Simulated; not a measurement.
Consider the substitution at a C–C bond: `C=CC(C)Cl` + `N=C=C=O` → `CN=C=C=O` + `C=CCCl`.

Calculated with an electronic-structure code (gas phase, PBE0-D4/def2-TZVP geometries, no zero-point term in ΔE). CCSD(T)/CBS is the MP2 limit (def2-TZVPP, def2-QZVPP) plus CCSD(T) − MP2 in def2-TZVPP, frozen cores. DFT in def2-TZVPP. One conformer a species, not always the lowest.

```json
{"level": "LDA (SPW92)", "ΔE (kJ/mol)": "14.6"}
{"level": "r2SCAN-D4", "ΔE (kJ/mol)": "18.7"}
{"level": "B2PLYP", "ΔE (kJ/mol)": "17.3"}
{"level": "CCSD(T)/def2-SVP", "ΔE (kJ/mol)": "29.7"}
```

Question: What does CCSD(T)/CBS give? (Estimate.)

Answer: The calculation gave: +26.4 kJ/mol. The listed levels differ from it by -11.8, -7.7, -9.1, 3.3 kJ/mol.

Largest T1 diagnostic among the species: 0.019.

From BLYP to BHLYP (50 % exact exchange), in def2-TZVPP and without D4, ΔE moves by +5.5 kJ/mol. Leaving LDA and LC-ωPBE aside and taking each functional with its dispersion term where it has one, the values, not all of them listed here, spread over 8.4 kJ/mol, from BLYP-D4 to ωB97M-V. The D4 term adds +5.1 kJ/mol with B3LYP and +2.8 kJ/mol with PBE0; it sums over pairs of atoms, weighted by their polarisabilities, and B3LYP, whose exchange is more repulsive, gets the larger term.

B3LYP here is the variant with VWN-RPA as its local correlation; programs differ in this.

CCSD(T)/CBS has its own doubt, a few kJ/mol and more with outer-core shells, so smaller differences from it don't rank the levels.

Wall times of runs on species here (5 to 12 atoms): BLYP-D4/def2-TZVPP single point (4 runs), 0.95 to 2.2 s each; CCSD(T)/def2-SVP single point (4 runs), 1.1 to 5.5 s each; MP2/def2-QZVPP single point (4 runs), 9.5 to 28 s each; PBE0-D4/def2-TZVP vibrational analysis (4 runs), 32 s to 2.8 min each. They ran on 2 to 4 threads of Arm Neoverse V1. The hosts were shared, and the program was a development build.
